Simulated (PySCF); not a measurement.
Compound: beta-butyrolactone, C₄H₆O₂.
Atom-mapped SMILES: `[CH3:1][C@H:2]1[CH2:3][C:4](=[O:5])[O:6]1` (hydrogens: H7, H8, H9 on C1; H10 on C2; H11, H12 on C3)

The same species was optimised twice, with GFN2-xTB and with PBE0-D3(BJ)/def2-SVP (PySCF), and the same property calculations (PySCF, gas phase) were run on both structures.

```tsv
coordinate	GFN2-xTB	PBE0-D3(BJ)/def2-SVP	change
C1–C2 (Å)	1.513	1.503	-0.010
C2–O6 (Å)	1.450	1.457	+0.007
C2–C3 (Å)	1.538	1.533	-0.005
C4–O6 (Å)	1.354	1.358	+0.004
C3–C4 (Å)	1.518	1.519	+0.001
C4=O5 (Å)	1.187	1.186	-0.001
C1–C2–C3 (°)	116.9	118.6	+1.7
C3–C4–O5 (°)	136.3	137.7	+1.4
O5–C4–O6 (°)	129.3	128.0	-1.3
C1–C2–O6 (°)	112.6	111.9	-0.7
C2–C3–C4 (°)	83.1	83.4	+0.3
C2–O6–C4 (°)	92.6	92.3	-0.3
C3–C4–O6 (°)	94.4	94.3	-0.1
C3–C2–O6 (°)	89.9	89.9	0.0
```

Rotational constants: A = 9382, B = 2720, C = 2406 MHz (GFN2-xTB) against A = 9439, B = 2714, C = 2389 MHz (PBE0-D3(BJ)/def2-SVP). Point groups within 0.08 Å: C1 and C1. Atoms that the bonding makes alike are paired by their places after alignment.

On the GFN2-xTB structure: lowest singlet, TDDFT (eV) 5.97 [CAM-B3LYP/def2-SVPD]; lowest triplet, Tamm–Dancoff (eV) 5.47 [CAM-B3LYP/def2-SVPD]; isotropic polarisability (au) 52.1 [CAM-B3LYP/def2-SVPD]; HOMO (eV) -9.67 [CAM-B3LYP/def2-SVPD]; LUMO (eV) 1.06 [CAM-B3LYP/def2-SVPD]; dipole (D) 4.68 [CAM-B3LYP/def2-SVPD]; HOMO (eV) -8.08 [PBE0/pcSseg-1]; LUMO (eV) 0.29 [PBE0/pcSseg-1]; dipole (D) 4.47 [PBE0/pcSseg-1]; GIAO shielding of C1 (ppm) 163.7 [PBE0/pcSseg-1]; GIAO shielding of C2 (ppm) 119.3 [PBE0/pcSseg-1]; GIAO shielding of C3 (ppm) 139.2 [PBE0/pcSseg-1]; GIAO shielding of C4 (ppm) 16.4 [PBE0/pcSseg-1]; GIAO shielding of O5 (ppm) -102.8 [PBE0/pcSseg-1]; GIAO shielding of O6 (ppm) 24.1 [PBE0/pcSseg-1].

What do these properties become on the PBE0-D3(BJ)/def2-SVP structure?

```csv
property,level,on GFN2-xTB,on PBE0-D3(BJ)/def2-SVP,change
"lowest singlet, TDDFT (eV)",CAM-B3LYP/def2-SVPD,5.97,5.98,+0.01
"lowest triplet, Tamm–Dancoff (eV)",CAM-B3LYP/def2-SVPD,5.47,5.48,+0.01
isotropic polarisability (au),CAM-B3LYP/def2-SVPD,52.1,52.6,+0.5
HOMO (eV),CAM-B3LYP/def2-SVPD,-9.67,-9.68,-0.01
LUMO (eV),CAM-B3LYP/def2-SVPD,1.06,1.05,-0.01
dipole (D),CAM-B3LYP/def2-SVPD,4.68,4.70,+0.02
"energy, GFN2-xTB geometry as zero (kcal/mol)",CAM-B3LYP/def2-SVPD,0.0,-0.4,-0.4
HOMO (eV),PBE0/pcSseg-1,-8.08,-8.09,-0.01
LUMO (eV),PBE0/pcSseg-1,0.29,0.27,-0.02
dipole (D),PBE0/pcSseg-1,4.47,4.50,+0.03
"energy, GFN2-xTB geometry as zero (kcal/mol)",PBE0/pcSseg-1,0.0,-0.4,-0.4
GIAO shielding of C1 (ppm),PBE0/pcSseg-1,163.7,162.4,-1.3
GIAO shielding of C2 (ppm),PBE0/pcSseg-1,119.3,118.9,-0.4
GIAO shielding of C3 (ppm),PBE0/pcSseg-1,139.2,138.6,-0.6
GIAO shielding of C4 (ppm),PBE0/pcSseg-1,16.4,16.4,0.0
GIAO shielding of O5 (ppm),PBE0/pcSseg-1,-102.8,-101.5,+1.3
GIAO shielding of O6 (ppm),PBE0/pcSseg-1,24.1,18.0,-6.1
```

The heavy atoms differ by 0.019 Å rms after alignment. Among bonds between heavy atoms C1–C2 changes most (-0.010 Å). Changes are differences of the printed values. Neither structure is proved a minimum here.

Wall time of the runs with 12 atoms in the input: PBE0/pcSseg-1 NMR shielding (2 runs), 9.8 to 16 s each; PBE0-D3(BJ)/def2-SVP geometry optimisation, 34 s; TDDFT CAM-B3LYP/def2-SVPD (2 runs), 41 to 80 s each. They ran on one thread (processor not recorded). This isn't a like-for-like benchmark.
